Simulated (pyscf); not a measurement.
A first-order saddle from PySCF, ωB97X-D3(BJ)/def2-SVP:

```xyz
10

O      0.7497    -0.0100     1.1275
Zr    -0.1580     0.5675    -0.8131
F      0.3027     2.4156    -0.7416
F     -1.4804     0.5108    -2.1981
F      1.0980    -0.6236    -1.6295
H      1.4407    -0.6372     1.3652
N     -1.5892    -0.1058     0.7160
H     -0.3310    -0.2700     1.3249
H     -2.2117     0.5792     1.1481
H     -2.1625    -0.9238     0.5036
```
Charge 0, spin multiplicity 1.

Surface: singlet, charge 0. Lowest wavenumbers (cm⁻¹): 801i, 49, 132, 144, 175.

### Question
Name the species on either side of this saddle.

### Answer
HO–Zr(F)(F)–F + ammonia (NH₃) ⇌ water (H₂O) + H₂N–Zr(F)(F)–F, a four-centre exchange read from left to right: O–Zr, H–N broken and H–O, N–Zr formed. At ωB97M-D3(BJ)/def2-TZVP it lies +0.38 eV from the left side and -0.39 eV from the right (each side as separated species at their lowest structures found; that of H₂N–ZrF₃ keeps one soft imaginary mode, 26i cm⁻¹, so it is not a strict minimum). On the reactant side the descent ends in an adduct with a N–Zr contact, 1.07 eV under the separated species and 1.34 eV under the saddle at ωB97X-D3(BJ)/def2-TZVP. On the product side the descent ends in an adduct with a O–Zr contact (not fully relaxed), 0.86 eV under the separated species and 0.39 eV under the saddle at ωB97X-D3(BJ)/def2-TZVP. At ωB97M-D3(BJ) the saddle lies under the separated products, which points to a path from their complex (located at ωB97X-D3(BJ) alone), and parting the products costs more than the saddle. What is counted as formed (N–Zr) is already present as a longer contact in the reactant adduct; forming that adduct is a step of its own. What is counted as broken (O–Zr) persists as a longer contact in the product adduct; parting that adduct is a step of its own. At ωB97X-D3(BJ)/def2-TZVP the barrier from the zero used here is 0.27 eV. This is the saddle that the search found; another between the same sides may lie lower. Elements past Kr carry the def2 core potentials, without spin-orbit coupling.
